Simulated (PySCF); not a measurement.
# dimethylformamide (C3H7NO): spin-spin couplings and electronic excitations at several levels of theory, part 2 of 4

PySCF 2.14.0. Atoms count from 0. The steps go on from the part before.

## 5. J couplings: B3LYP/6-31G-J

The job: settings as JSON, then the geometry in Å.

```
{"job": {"kind": "j", "xc": "B3LYP", "basis": "6-31G-J"}, "charge": 0, "multiplicity": 1}
C      1.334553     0.049176     0.320822
N     -0.052307     0.127550    -0.040072
C     -0.838697    -1.076723     0.011317
C     -0.630795     1.298559    -0.420917
O     -1.789433     1.442590    -0.735754
H      1.793010     1.046006     0.248052
H      1.461632    -0.312165     1.356567
H      1.889040    -0.634829    -0.345639
H     -1.865552    -0.821319    -0.280163
H     -0.444330    -1.839885    -0.681456
H     -0.844344    -1.503404     1.028987
H      0.102694     2.141695    -0.410749
```

Method: B3LYP/6-31G-J indirect spin-spin coupling, non-relativistic, gas phase.

What it wrote:

```text
coarse grid: 9752 points
cycle   1  E = -248.3624596932  dE =  7.225e-01  |g| = 8.750e-01  |ddm| = 3.150e+00
cycle   2  E = -247.4434988445  dE =  9.190e-01  |g| = 2.257e+00  |ddm| = 4.107e+00
cycle   3  E = -248.5168024534  dE = -1.073e+00  |g| = 1.730e-01  |ddm| = 3.369e+00
cycle   4  E = -248.5212686988  dE = -4.466e-03  |g| = 1.194e-01  |ddm| = 3.055e-01
cycle   5  E = -248.5243621778  dE = -3.093e-03  |g| = 2.694e-02  |ddm| = 1.186e-01
cycle   6  E = -248.5245161541  dE = -1.540e-04  |g| = 7.219e-03  |ddm| = 2.338e-02
cycle   7  E = -248.5245272177  dE = -1.106e-05  |g| = 1.650e-03  |ddm| = 8.397e-03
cycle   8  E = -248.5245277886  dE = -5.709e-07  |g| = 4.492e-04  |ddm| = 2.319e-03
final grid: 93432 points
cycle   9  E = -248.4815439716  dE = -7.380e-05  |g| = 5.946e-03  |ddm| = 2.439e-02
cycle  10  E = -248.4815327135  dE =  1.126e-05  |g| = 9.013e-03  |ddm| = 1.419e-02
cycle  11  E = -248.4815496533  dE = -1.694e-05  |g| = 2.955e-03  |ddm| = 1.130e-02
cycle  12  E = -248.4815513178  dE = -1.665e-06  |g| = 3.831e-04  |ddm| = 3.003e-03
cycle  13  E = -248.4815513453  dE = -2.750e-08  |g| = 1.692e-04  |ddm| = 4.312e-04
cycle  14  E = -248.4815513517  dE = -6.423e-09  |g| = 1.779e-05  |ddm| = 1.345e-04
cycle  15  E = -248.4815513518  dE = -5.662e-11  |g| = 7.203e-06  |ddm| = 2.375e-05
converged SCF energy = -248.4815513518

Indirect spin-spin couplings (Hz)
  i      j    bonds     total        FC       PSO       DSO        SD
  0 C    1 N    1    -14.923   -14.564     0.241    -0.105    -0.495
  0 C    2 C    2      2.589     2.833    -0.203    -0.040         -
  0 C    3 C    2      6.382     6.682    -0.276    -0.025         -
  0 C    4 O    3      1.462     0.952     0.445     0.064         -
  0 C    5 H    1    140.577   138.856     0.908     0.814         -
  0 C    6 H    1    148.653   146.985     0.871     0.796         -
  0 C    7 H    1    148.950   147.285     0.870     0.795         -
  0 C    8 H    3      9.207     9.597     0.157    -0.546         -
  0 C    9 H    3      1.135     1.193     0.023    -0.081         -
  0 C   10 H    3      1.314     1.364     0.021    -0.071         -
  0 C   11 H    3      2.925     2.856    -0.027     0.096         -
  1 N    2 C    1    -13.158   -12.792     0.244    -0.108    -0.502
  1 N    3 C    1    -14.463   -17.892     3.640    -0.137    -0.074
  1 N    4 O    2     -1.384     0.921    -3.521    -0.013     1.228
  1 N    5 H    2      1.052     1.160    -0.111     0.024    -0.022
  1 N    6 H    2      0.294     0.435    -0.169     0.032    -0.005
  1 N    7 H    2      0.272     0.412    -0.168     0.033    -0.004
  1 N    8 H    2      1.090     1.241    -0.152    -0.002     0.003
  1 N    9 H    2      0.464     0.623    -0.182     0.027    -0.004
  1 N   10 H    2      0.457     0.618    -0.182     0.026    -0.005
  1 N   11 H    2    -19.069   -19.664     0.526     0.034     0.036
  2 C    3 C    2      1.596     1.847    -0.221    -0.030         -
  2 C    4 O    3     -1.289    -1.723     0.429     0.005         -
  2 C    5 H    3      8.070     8.482     0.135    -0.547         -
  2 C    6 H    3      1.241     1.303     0.007    -0.069         -
  2 C    7 H    3      1.056     1.125     0.009    -0.079         -
  2 C    8 H    1    149.561   147.952     0.746     0.863         -
  2 C    9 H    1    147.302   145.551     0.925     0.826         -
  2 C   10 H    1    147.195   145.442     0.926     0.827         -
  2 C   11 H    3      3.358     3.763     0.168    -0.573         -
  3 C    4 O    1     44.348    30.432    14.040    -0.123         -
  3 C    5 H    3      7.470     7.546    -0.294     0.217         -
  3 C    6 H    3      3.370     3.687     0.017    -0.335         -
  3 C    7 H    3      3.128     3.444     0.013    -0.328         -
  3 C    8 H    3      3.681     4.084    -0.518     0.114         -
  3 C    9 H    3      2.211     2.556     0.018    -0.364         -
  3 C   10 H    3      2.317     2.666     0.022    -0.370         -
  3 C   11 H    1    204.705   203.458    -0.045     1.292         -
  4 O    5 H    4      0.421    -0.091     0.323     0.189         -
  4 O    6 H    4     -0.555    -0.892     0.123     0.214         -
  4 O    7 H    4     -0.563    -0.902     0.125     0.214         -
  4 O    8 H    4      0.483     0.304     0.392    -0.213         -
  4 O    9 H    4     -0.366    -0.715     0.196     0.153         -
  4 O   10 H    4     -0.366    -0.716     0.194     0.156         -
  4 O   11 H    2     -6.729    -8.999     1.944     0.326         -
  5 H    6 H    2    -17.469   -16.205     0.927    -2.191         -
  5 H    7 H    2    -17.308   -16.041     0.934    -2.201         -
  5 H    8 H    4      1.729     2.920     0.771    -1.962         -
  5 H    9 H    4     -1.274    -0.199     0.639    -1.715         -
  5 H   10 H    4     -1.192    -0.128     0.631    -1.696         -
  5 H   11 H    4      0.933    -0.559    -0.996     2.488         -
  6 H    7 H    2    -14.075   -12.930     1.045    -2.190         -
  6 H    8 H    4     -1.124    -0.069     0.620    -1.675         -
  6 H   10 H    4      0.161    -0.343    -0.523     1.027         -
  6 H   11 H    4     -1.192    -0.535     0.416    -1.073         -
  7 H    8 H    4     -1.210    -0.144     0.628    -1.694         -
  7 H   11 H    4     -1.177    -0.542     0.402    -1.038         -
  8 H    9 H    2    -17.297   -16.060     0.901    -2.138         -
  8 H   10 H    2    -17.260   -16.015     0.900    -2.146         -
  8 H   11 H    4     -1.607    -0.195     0.647    -2.059         -
  9 H   10 H    2    -14.672   -13.534     1.044    -2.182         -
  9 H   11 H    4     -1.654    -0.509     0.687    -1.833         -
 10 H   11 H    4     -1.603    -0.457     0.689    -1.835         -
```

Run time: 6.1 s. Hardware: 1 thread of Arm Neoverse V1, shared host; peak memory 0.51 GiB.

This run: J(C3,H11) 204.7 Hz, J(C2,H8) 148.0 Hz, J(C0,H5) 146.1 Hz (means over like pairs).

## 6. J couplings: B3LYP/def2-TZVP

Settings changed since step 5:

```diff
@@ -1,2 +1,2 @@
-{"job": {"kind": "j", "xc": "B3LYP", "basis": "6-31G-J"}, "charge": 0, "multiplicity": 1}
+{"job": {"kind": "j", "xc": "B3LYP", "basis": "def2-TZVP"}, "charge": 0, "multiplicity": 1}
 C      1.334553     0.049176     0.320822
```

With the program's defaults for keys left out, this is: B3LYP/def2-TZVP indirect spin-spin coupling, non-relativistic, gas phase.

What it wrote:

```text
coarse grid: 9752 points
cycle   1  E = -248.4692564240  dE =  6.365e-01  |g| = 8.848e-01  |ddm| = 2.440e+00
cycle   2  E = -247.6440574862  dE =  8.252e-01  |g| = 2.169e+00  |ddm| = 4.270e+00
cycle   3  E = -248.6130064261  dE = -9.689e-01  |g| = 1.939e-01  |ddm| = 3.815e+00
cycle   4  E = -248.6182921543  dE = -5.286e-03  |g| = 1.330e-01  |ddm| = 2.086e-01
cycle   5  E = -248.6220793945  dE = -3.787e-03  |g| = 3.110e-02  |ddm| = 8.793e-02
cycle   6  E = -248.6222676986  dE = -1.883e-04  |g| = 7.970e-03  |ddm| = 1.868e-02
cycle   7  E = -248.6222799638  dE = -1.227e-05  |g| = 1.512e-03  |ddm| = 6.347e-03
cycle   8  E = -248.6222804345  dE = -4.707e-07  |g| = 4.472e-04  |ddm| = 1.884e-03
final grid: 93432 points
cycle   9  E = -248.6157838296  dE = -5.114e-05  |g| = 5.541e-03  |ddm| = 5.307e-02
cycle  10  E = -248.6157728997  dE =  1.093e-05  |g| = 9.022e-03  |ddm| = 8.883e-03
cycle  11  E = -248.6157898498  dE = -1.695e-05  |g| = 2.420e-03  |ddm| = 6.458e-03
cycle  12  E = -248.6157909391  dE = -1.089e-06  |g| = 2.125e-04  |ddm| = 1.880e-03
cycle  13  E = -248.6157909445  dE = -5.428e-09  |g| = 1.557e-04  |ddm| = 2.289e-04
cycle  14  E = -248.6157909493  dE = -4.785e-09  |g| = 2.407e-05  |ddm| = 8.129e-05
cycle  15  E = -248.6157909494  dE = -1.019e-10  |g| = 6.103e-06  |ddm| = 1.884e-05
converged SCF energy = -248.6157909494

Indirect spin-spin couplings (Hz)
  i      j    bonds     total        FC       PSO       DSO        SD
  0 C    1 N    1    -13.527   -13.262     0.361    -0.100    -0.525
  0 C    2 C    2      2.733     3.010    -0.234    -0.043         -
  0 C    3 C    2      6.939     7.222    -0.257    -0.026         -
  0 C    4 O    3      0.976     0.554     0.353     0.069         -
  0 C    5 H    1    129.741   128.107     0.904     0.729         -
  0 C    6 H    1    135.797   134.188     0.895     0.715         -
  0 C    7 H    1    136.048   134.440     0.893     0.714         -
  0 C    8 H    3      8.693     8.850     0.399    -0.556         -
  0 C    9 H    3      1.043     1.080     0.051    -0.089         -
  0 C   10 H    3      1.209     1.243     0.045    -0.079         -
  0 C   11 H    3      2.529     2.540    -0.097     0.085         -
  1 N    2 C    1    -11.861   -11.577     0.357    -0.103    -0.538
  1 N    3 C    1    -14.860   -18.221     3.617    -0.131    -0.125
  1 N    4 O    2     -1.388     0.629    -3.160    -0.017     1.159
  1 N    5 H    2      0.538     0.688    -0.152     0.033    -0.030
  1 N    6 H    2     -0.185    -0.077    -0.139     0.039    -0.009
  1 N    7 H    2     -0.202    -0.098    -0.137     0.040    -0.007
  1 N    8 H    2      0.553     0.758    -0.195     0.006    -0.017
  1 N    9 H    2      0.028     0.157    -0.151     0.033    -0.012
  1 N   10 H    2      0.020     0.153    -0.152     0.033    -0.013
  1 N   11 H    2    -18.006   -18.510     0.466     0.046    -0.008
  2 C    3 C    2      1.736     1.954    -0.185    -0.033         -
  2 C    4 O    3     -1.440    -1.819     0.370     0.009         -
  2 C    5 H    3      7.630     7.813     0.375    -0.558         -
  2 C    6 H    3      1.127     1.169     0.034    -0.077         -
  2 C    7 H    3      0.954     1.001     0.040    -0.086         -
  2 C    8 H    1    138.308   136.842     0.688     0.778         -
  2 C    9 H    1    134.581   132.897     0.940     0.744         -
  2 C   10 H    1    134.522   132.837     0.941     0.744         -
  2 C   11 H    3      3.230     3.407     0.407    -0.585         -
  3 C    4 O    1     31.656    19.838    11.894    -0.076         -
  3 C    5 H    3      7.126     7.307    -0.401     0.220         -
  3 C    6 H    3      3.229     3.371     0.196    -0.338         -
  3 C    7 H    3      2.993     3.137     0.188    -0.332         -
  3 C    8 H    3      3.309     3.713    -0.501     0.097         -
  3 C    9 H    3      2.075     2.214     0.236    -0.374         -
  3 C   10 H    3      2.177     2.315     0.243    -0.380         -
  3 C   11 H    1    187.982   187.238    -0.504     1.248         -
  4 O    5 H    4      0.345    -0.122     0.262     0.205         -
  4 O    6 H    4     -0.408    -0.611    -0.023     0.226         -
  4 O    7 H    4     -0.406    -0.612    -0.020     0.226         -
  4 O    8 H    4      0.186    -0.081     0.478    -0.211         -
  4 O    9 H    4     -0.225    -0.436     0.048     0.163         -
  4 O   10 H    4     -0.235    -0.446     0.044     0.167         -
  4 O   11 H    2     -7.435    -9.105     1.290     0.379         -
  5 H    6 H    2    -12.723   -12.421     2.052    -2.355         -
  5 H    7 H    2    -12.578   -12.274     2.060    -2.364         -
  5 H    8 H    4      2.307     2.683     1.619    -1.995         -
  5 H    9 H    4     -0.480    -0.119     1.388    -1.749         -
  5 H   10 H    4     -0.410    -0.053     1.373    -1.730         -
  6 H    7 H    2     -9.569    -9.299     2.088    -2.358         -
  6 H    8 H    4     -0.352    -0.002     1.358    -1.708         -
  6 H    9 H    4      0.174     0.323     0.663    -0.811         -
  6 H   11 H    4     -0.673    -0.453     0.891    -1.111         -
  7 H    8 H    4     -0.426    -0.072     1.373    -1.727         -
  7 H   10 H    4      0.177     0.324     0.661    -0.809         -
  7 H   11 H    4     -0.671    -0.458     0.863    -1.076         -
  8 H    9 H    2    -12.482   -12.167     1.986    -2.301         -
  8 H   10 H    2    -12.434   -12.115     1.991    -2.309         -
  8 H   11 H    4     -0.594    -0.050     1.557    -2.102         -
  9 H   10 H    2    -10.373   -10.112     2.090    -2.351         -
  9 H   11 H    4     -0.779    -0.418     1.506    -1.867         -
 10 H   11 H    4     -0.735    -0.374     1.509    -1.870         -
```

It took 19 s on 1 thread of Arm Neoverse V1, shared host; peak memory 0.77 GiB.

This basis has no tight s functions, so the Fermi-contact terms are rough.

In short: J(C3,H11) 188.0 Hz, J(C2,H8) 135.8 Hz, J(C0,H5) 133.9 Hz (means over like pairs).

## 7. Indirect couplings: B3LYP/cc-pVTZ

Settings changed since step 6:

```diff
@@ -1,2 +1,2 @@
-{"job": {"kind": "j", "xc": "B3LYP", "basis": "def2-TZVP"}, "charge": 0, "multiplicity": 1}
+{"job": {"kind": "j", "xc": "B3LYP", "basis": "cc-pVTZ"}, "charge": 0, "multiplicity": 1}
 C      1.334553     0.049176     0.320822
```

Level: B3LYP/cc-pVTZ indirect spin-spin coupling, non-relativistic, gas phase.

What it wrote:

```text
coarse grid: 9752 points
cycle   1  E = -248.4624009676  dE =  6.337e-01  |g| = 8.876e-01  |ddm| = 7.043e+00
cycle   2  E = -247.6484840741  dE =  8.139e-01  |g| = 2.164e+00  |ddm| = 3.966e+00
cycle   3  E = -248.6057533023  dE = -9.573e-01  |g| = 1.970e-01  |ddm| = 3.099e+00
cycle   4  E = -248.6114342241  dE = -5.681e-03  |g| = 1.312e-01  |ddm| = 4.759e-01
cycle   5  E = -248.6150839212  dE = -3.650e-03  |g| = 3.169e-02  |ddm| = 1.932e-01
cycle   6  E = -248.6152777501  dE = -1.938e-04  |g| = 8.215e-03  |ddm| = 4.865e-02
cycle   7  E = -248.6152907099  dE = -1.296e-05  |g| = 1.568e-03  |ddm| = 1.105e-02
cycle   8  E = -248.6152912103  dE = -5.003e-07  |g| = 4.621e-04  |ddm| = 2.483e-03
final grid: 93432 points
cycle   9  E = -248.6088073916  dE = -6.376e-05  |g| = 5.628e-03  |ddm| = 8.161e-02
cycle  10  E = -248.6087967866  dE =  1.061e-05  |g| = 8.996e-03  |ddm| = 2.178e-02
cycle  11  E = -248.6088136280  dE = -1.684e-05  |g| = 2.486e-03  |ddm| = 1.306e-02
cycle  12  E = -248.6088147649  dE = -1.137e-06  |g| = 2.205e-04  |ddm| = 3.218e-03
cycle  13  E = -248.6088147699  dE = -5.047e-09  |g| = 1.654e-04  |ddm| = 4.558e-04
cycle  14  E = -248.6088147753  dE = -5.412e-09  |g| = 2.472e-05  |ddm| = 2.065e-04
cycle  15  E = -248.6088147754  dE = -1.085e-10  |g| = 6.025e-06  |ddm| = 3.362e-05
converged SCF energy = -248.6088147754

Indirect spin-spin couplings (Hz)
  i      j    bonds     total        FC       PSO       DSO        SD
  0 C    1 N    1    -11.042   -10.736     0.330    -0.101    -0.535
  0 C    2 C    2      1.659     1.926    -0.224    -0.043         -
  0 C    3 C    2      5.958     6.235    -0.251    -0.026         -
  0 C    4 O    3      0.749     0.320     0.360     0.069         -
  0 C    5 H    1    121.558   119.949     0.901     0.707         -
  0 C    6 H    1    128.323   126.740     0.890     0.692         -
  0 C    7 H    1    128.541   126.961     0.888     0.691         -
  0 C    8 H    3      8.149     8.278     0.428    -0.557         -
  0 C    9 H    3      0.999     1.023     0.065    -0.090         -
  0 C   10 H    3      1.159     1.180     0.059    -0.080         -
  0 C   11 H    3      2.635     2.639    -0.089     0.085         -
  1 N    2 C    1     -8.994    -8.677     0.331    -0.103    -0.545
  1 N    3 C    1    -15.883   -19.257     3.628    -0.131    -0.123
  1 N    4 O    2     -1.944     0.041    -3.123    -0.017     1.154
  1 N    5 H    2      0.687     0.827    -0.144     0.034    -0.031
  1 N    6 H    2     -0.051     0.044    -0.137     0.041     0.000
  1 N    7 H    2     -0.070     0.022    -0.135     0.042     0.001
  1 N    8 H    2      0.710     0.904    -0.184     0.008    -0.018
  1 N    9 H    2      0.092     0.208    -0.149     0.035    -0.002
  1 N   10 H    2      0.089     0.208    -0.150     0.034    -0.004
  1 N   11 H    2    -16.391   -16.904     0.475     0.047    -0.008
  2 C    3 C    2      2.016     2.228    -0.179    -0.033         -
  2 C    4 O    3     -1.208    -1.583     0.366     0.009         -
  2 C    5 H    3      7.134     7.290     0.403    -0.559         -
  2 C    6 H    3      1.103     1.132     0.049    -0.078         -
  2 C    7 H    3      0.937     0.970     0.055    -0.087         -
  2 C    8 H    1    129.896   128.464     0.676     0.756         -
  2 C    9 H    1    126.974   125.318     0.935     0.721         -
  2 C   10 H    1    126.954   125.296     0.936     0.722         -
  2 C   11 H    3      3.021     3.178     0.428    -0.586         -
  3 C    4 O    1     17.358     5.219    12.217    -0.078         -
  3 C    5 H    3      6.927     7.098    -0.388     0.217         -
  3 C    6 H    3      2.882     3.003     0.219    -0.340         -
  3 C    7 H    3      2.654     2.776     0.211    -0.334         -
  3 C    8 H    3      3.026     3.434    -0.506     0.098         -
  3 C    9 H    3      1.798     1.916     0.257    -0.375         -
  3 C   10 H    3      1.912     2.029     0.264    -0.381         -
  3 C   11 H    1    177.567   176.768    -0.419     1.218         -
  4 O    5 H    4      0.391    -0.070     0.256     0.205         -
  4 O    6 H    4     -0.224    -0.426    -0.025     0.227         -
  4 O    7 H    4     -0.216    -0.420    -0.022     0.226         -
  4 O    8 H    4      0.301    -0.006     0.518    -0.212         -
  4 O   11 H    2     -6.080    -7.724     1.264     0.380         -
  5 H    6 H    2    -12.178   -12.021     2.242    -2.399         -
  5 H    7 H    2    -12.028   -11.869     2.250    -2.409         -
  5 H    8 H    4      2.295     2.572     1.724    -2.002         -
  5 H    9 H    4     -0.393    -0.126     1.491    -1.758         -
  5 H   10 H    4     -0.325    -0.061     1.475    -1.738         -
  6 H    7 H    2     -8.644    -8.507     2.265    -2.402         -
  6 H    8 H    4     -0.267    -0.012     1.461    -1.717         -
  6 H   11 H    4     -0.613    -0.448     0.953    -1.119         -
  7 H    8 H    4     -0.339    -0.081     1.477    -1.735         -
  7 H    9 H    4     -0.161    -0.294    -0.808     0.942         -
  7 H   11 H    4     -0.613    -0.452     0.923    -1.084         -
  8 H    9 H    2    -11.920   -11.759     2.184    -2.345         -
  8 H   10 H    2    -11.878   -11.715     2.189    -2.353         -
  8 H   11 H    4     -0.534    -0.081     1.658    -2.111         -
  9 H   10 H    2     -9.378    -9.256     2.272    -2.395         -
  9 H   11 H    4     -0.655    -0.378     1.598    -1.875         -
 10 H   11 H    4     -0.611    -0.334     1.600    -1.878         -
```

It took 26 s on 1 thread of Arm Neoverse V1, shared host; peak memory 0.87 GiB.

The basis is not made for couplings: without tight functions at the nuclei these values are rough.

Key values: J(C3,H11) 177.6 Hz, J(C2,H8) 127.9 Hz, J(C0,H5) 126.1 Hz (means over like pairs).

[end of part 2 of 4]
